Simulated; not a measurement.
**Cohesive energy of InSe (R3m, No. 160) at several levels of theory**

No measured value is used here.

```json
[
 {"level (code)": "LDA", "value (eV/atom)": "3.78", "cell (Å³/atom)": "27.79"},
 {"level (code)": "PBE", "value (eV/atom)": "2.99", "cell (Å³/atom)": "33.57"},
 {"level (code)": "PBEsol", "value (eV/atom)": "3.35", "cell (Å³/atom)": "29.33"},
 {"level (code)": "PBE-D3(BJ)", "value (eV/atom)": "3.28", "cell (Å³/atom)": "29.29"},
 {"level (code)": "r²SCAN", "value (eV/atom)": "3.14", "cell (Å³/atom)": "30.77"},
 {"level (code)": "r²SCAN+rVV10", "value (eV/atom)": "3.33", "cell (Å³/atom)": "29.46"}
]
```

Free atoms are spin-polarised, in the lowest state found; at levels without +SOC their spin–orbit coupling is left out.  Density-functional levels without +SOC have no spin–orbit coupling, which shifts binding energies of heavy elements. LDA: LDA has no dispersion term either, though it tends to give short spacings of layers, chains or molecules. PBE, r²SCAN: for a layered or molecular solid the relaxed cell lies over 5 % above the published volume, where the minimum can be shallow. PBE, PBEsol, r²SCAN: the cell comes from a level without a dispersion term, which matters for the spacing of layers, chains or molecules. Each level is taken at its own relaxed cell. Cutoffs differ between the levels. The program's density-functional and Hartree–Fock values are scalar-relativistic unless marked +SOC, with PAW data made under PBE.

The program is a first-principles code.
